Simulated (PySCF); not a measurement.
CH5N, triplet, at the geometry of the source list (a higher spin typed on purpose: for a closed-shell molecule this is an excited state); PySCF with MP2/6-31G*.

Starting point, a job that works:

Here is a job for PySCF.
```python
from pyscf import gto, scf, mp

mol = gto.Mole()
mol.atom = '''
    C    -0.56500000    0.09650000   -0.01810000
    N     0.84900000   -0.09110000   -0.30040000
    H    -1.13450000   -0.61880000   -0.61070000
    H    -0.84960000    1.10190000   -0.32720000
    H    -0.83900000   -0.03220000    1.03900000
    H     1.13770000   -1.02450000   -0.02250000
    H     1.40140000    0.56820000    0.23990000
'''
mol.basis = '6-31g*'
mol.spin = 2
mol.verbose = 3
mol.build()

mf = scf.UHF(mol)
mf.kernel()

pt = mp.MP2(mf)
pt.kernel()
print('E(MP2) = %.10f' % pt.e_tot)
```

It converges to -95.23621 Eh.

Edit:
```diff
 mol.spin = 2
+mol.charge = 1
 mol.build()
```

Task: Predict the outcome of the edited job.

Result: The charge was typed as 1. The run stops with an error: `RuntimeError: Electron number 17 and spin 2 are not consistent`.

Edit:
```diff
 mf = scf.UHF(mol)
-mf.kernel()
+mf.kernel
+print('E =', mf.e_tot)
```

Task: What happens when this is run?

Result: mf.kernel was named but not called. The script prints E = 0, as no SCF has run by then; the correlated step runs the SCF itself and ends at -95.23621 Eh, so the printed SCF energy alone is wrong.

Edit:
```diff
+H     1.13770000   -1.02450000   -0.02250000
```

Task: What happens when this is run?

Result: The line of atom 6 was pasted twice. The run stops with an error: `RuntimeError: Electron number 19 and spin 2 are not consistent`.

Edit:
```diff
 mol.atom = '''
-    C    -0.56500000    0.09650000   -0.01810000
-    N     0.84900000   -0.09110000   -0.30040000
-    H    -1.13450000   -0.61880000   -0.61070000
-    H    -0.84960000    1.10190000   -0.32720000
-    H    -0.83900000   -0.03220000    1.03900000
-    H     1.13770000   -1.02450000   -0.02250000
-    H     1.40140000    0.56820000    0.23990000
+C    -1.06769526    0.18235857   -0.03420404
+N     1.60437748   -0.17215405   -0.56767373
+H    -2.14389429   -1.16936253   -1.15405574
+H    -1.60551132    2.08228922   -0.61831839
+H    -1.58548022   -0.06084918    1.96342544
+H     2.14994141   -1.93602441   -0.04251884
+H     2.64826219    1.07374238    0.45334530
 '''
```

Task: What happens when this is run?

Result: Coordinates in bohr were typed where the program reads ångström. The run doesn't converge: `SCF not converged.`.

Edit:
```diff
 mf = scf.UHF(mol)
+mf.max_cycle = 2
 mf.kernel()
```

Task: What does the program do after this edit?

Result: max_cycle is too small for the SCF. The run doesn't converge: `SCF not converged.`.
